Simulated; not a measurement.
`C/C(Cl)=C\O` + `CC=N` → `C/C=N/C` + `O/C=C\Cl`  (substitution at a C–C bond)

Computed with an electronic-structure code on PBE0-D4/def2-TZVP structures; ΔE is electronic, products minus reactants. CCSD(T)/CBS adds triple-zeta CCSD(T) − MP2 to the extrapolated MP2 energy (def2 sets, frozen cores). Double bonds are as drawn, so ΔE can hold a change between cis and trans. Functionals use def2-TZVPP. Each species was taken in one conformer, which may not be the lowest.

| level | ΔE (eV) |
| --- | --- |
| CAM-B3LYP-D4 | 0.08 |
| r2SCAN | 0.09 |

Problem. What does CCSD(T)/CBS give? (Estimate.)

Solution. The calculation gave: +0.13 eV. The listed levels differ from it by -0.05, -0.04 eV.

Largest T1 diagnostic among the species: 0.012.

From BLYP to BHLYP (50 % exact exchange), in def2-TZVPP and without D4, ΔE moves by +0.03 eV. Leaving LDA and LC-ωPBE aside and taking each functional with its dispersion term where it has one, the values, not all of them listed here, spread over 0.05 eV, from BLYP-D4 to ωB97M-V. In def2-TZVPP, CCSD(T) changes the Hartree–Fock value by +0.05 eV (the triples alone add +0.00 eV) and MP2 changes it by +0.06 eV.

CCSD(T)/CBS has its own doubt, a few kJ/mol and more with outer-core shells, so smaller differences from it don't rank the levels.

Wall times of runs on species here (7 to 11 atoms): BLYP-D4/def2-TZVPP single point (4 runs), 0.85 to 2.7 s each; PBE0-D4/def2-TZVP vibrational analysis (4 runs), 29 s to 2.5 min each. They ran on 2 to 4 threads of Arm Neoverse V1 or Intel Xeon Platinum 8259CL (where recorded). Some hosts were shared, so the times are rough. The program was a development build.
